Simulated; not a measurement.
`Cl[C@H]1O[C@@H]1Cl` + H–F → `F[C@H]1O[C@@H]1Cl` + HCl at 600 K and 1 bar (substitution at a C–Cl bond).

Isolated molecules relaxed with PBE0-D4/def2-TZVP; ΔE leaves out vibrations. CCSD(T)/CBS adds triple-zeta CCSD(T) − MP2 to the extrapolated MP2 energy (def2 sets, frozen cores). This one scheme is used for every species.

```json
{"species": "`Cl[C@H]1O[C@@H]1Cl`", "CCSD(T)/CBS energy (Eh)": "-1071.98194", "H − E (kJ/mol)": "147.1", "S (J/(mol·K))": "367.6"}
{"species": "H–F", "CCSD(T)/CBS energy (Eh)": "-100.39570", "H − E (kJ/mol)": "42.3", "S (J/(mol·K))": "194.0"}
{"species": "`F[C@H]1O[C@@H]1Cl`", "CCSD(T)/CBS energy (Eh)": "-711.99375", "H − E (kJ/mol)": "149.5", "S (J/(mol·K))": "359.0"}
{"species": "HCl", "CCSD(T)/CBS energy (Eh)": "-460.38127", "H − E (kJ/mol)": "35.4", "S (J/(mol·K))": "207.2"}
```

H − E and S are ideal-gas, rigid-rotor, harmonic terms from PBE0-D4/def2-TZVP, for one conformer and one mirror image of each species. 1 Eh = 2625.50 kJ/mol, R = 8.31446 J/(mol·K).

Problem. By hand: ΔE, ΔH, ΔS and ΔG.

Solution. ΔE = (-711.99375) + (-460.38127) − (-1071.98194) − (-100.39570) = 0.00262 Eh = 6.9 kJ/mol. Δ(H − E) = 149.5 + 35.4 − 147.1 − 42.3 = -4.5, so ΔH = 2.4 kJ/mol. ΔS = 359.0 + 207.2 − 367.6 − 194.0 = 4.6 J/(mol·K). ΔG = 2.4 − 600 × (4.6)/1000 = -0.4 kJ/mol.

Problem. By hand: the equilibrium constant, and the temperature at which ΔG would vanish if ΔH and ΔS stayed fixed.

Solution. log₁₀ K = −ΔG/(RT ln 10) = 0.0. ΔG = 0 at ΔH/ΔS = 522 K, though so small a ΔH makes that figure unsure.

TΔS isn't small against ΔH here. The sign of ΔG lies within the doubt. A doubt of 5 kJ/mol in ΔE shifts log₁₀ K by 0.4 here. Other conformers and mirror images would add mixing entropy, several J/(mol·K) or more a flexible species. These are equilibria of isolated gas molecules and say nothing of rates. Largest T1 diagnostic: 0.012 (customary marks: 0.02 for closed shells, 0.045 for open ones).

Wall-clock times of runs on species here (2 to 7 atoms): PBE0-D4/def2-TZVP relaxation (4 runs), 0.65 to 43 s each; PBE0-D4/def2-TZVP vibrational analysis (4 runs), 1.2 to 95 s each. They ran on 2 threads of Arm Neoverse V1 or Intel Xeon Platinum 8375C (where recorded). Some hosts were shared with other jobs. The program was a development build.
